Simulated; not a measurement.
A run for the program: U-PBE/cc-pV(T+d)Z on AlCl, a point of a bond scan (R = 3.780 Å). Files ending in .json are basis or fitting sets from the Basis Set Exchange.

Input:
```yaml
crystal:
  periodic: [false, false, false]
  atoms:
    - {symbol: Al, position_ang: [-0.00000000, -0.00000000, -1.22410432]}
    - {symbol: Cl, position_ang: [0.00000000, 0.00000000, 2.55621785]}
basis:
  gaussian:
    orbitals: cc-pV_T+d_Z.json
hamiltonian:
  xc: {name: PBE}
magnetization: {spin_polarized: true, initial_magnetization: 0}
```

The head of its log:

```
WARN dft: RAYON_NUM_THREADS=1 ignored (pool sized by the plan → 1); use --threads N
Functional definition: PBE
integrals: 0.02 GiB planned
603 factors; their error is unknown
mean field: 0.18 GiB planned
mean field evaluation 1: about -19106.9255 eV, gradient 1.9e1 eV
mean field evaluation 2: about -18896.5547 eV, gradient 8.3e1 eV
```

### Question
Give the final energy of this run.

### Answer
-702.2812 hartree.
